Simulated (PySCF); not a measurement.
Bonds broken one at a time in the series allyl-X. Gas-phase values, no solvent. One relaxed conformer stands for each flexible species; it need not be the lowest. Strings in code marks are SMILES. All members: neutral, multiplicity 1. Level: B3LYP-D3(BJ)/def2-TZVP // PBE0-D4/def2-TZVP (PySCF), beside PBE-D3(BJ)/def2-TZVP // PBE0-D4/def2-TZVP (PySCF) at the same geometries. B3LYP has the VWN-RPA correlation part, as in Gaussian. 

```tsv
species	HOMO–LUMO gap, PBE (eV)	HOMO–LUMO gap, B3LYP-D3(BJ) (eV)
`BCC=C` (H–B–C–C torsion -162°, B–C–C–C torsion 127°)	3.78	5.47
`C=CCC=O` (C–C–C–C torsion -120°, C–C–C–O torsion 132°)	3.79	5.94
`C=CCSC` (C–C–C–S torsion 113°, C–C–S–C torsion -66°)	4.12	5.89
`C=CCOC` (C–C–C–O torsion -130°, C–C–O–C torsion -177°)	4.92	7.06
`C=CCO` (C–C–C–O torsion 123°, C–C–O–H torsion -56°)	5.12	7.13
`C=C[CH2][GeH3]` (C–C–C–Ge torsion 107°)	5.16	withheld
`[C-]#[N+]CC=C` (N–C–C–C torsion 127°)	5.45	7.37
`C=CCC` (C–C–C–C torsion 120°)	5.60	7.29
```

Question: Fit y = a + b·x, y being the HOMO–LUMO gap at the first level, to the 7 complete rows by least squares, with x = the PBE value in eV. Give a, b and the rms residual, and predict the withheld value.

Answer: Means of the 7 rows: x̄ = 4.6829, ȳ = 6.5929 eV. Σ(x − x̄)² = 3.6061 and Σ(x − x̄)(y − ȳ) = 3.5734, so b = 0.991 and a = ȳ − b·x̄ = 1.952 eV. The rms residual is 0.184 eV. At x = 5.16 the line gives 7.07 eV. The run for `C=C[CH2][GeH3]` (C–C–C–Ge torsion 107°) gave 6.77 eV, so the line is off by 0.30 eV, within twice the rms residual.

Codes: PySCF.
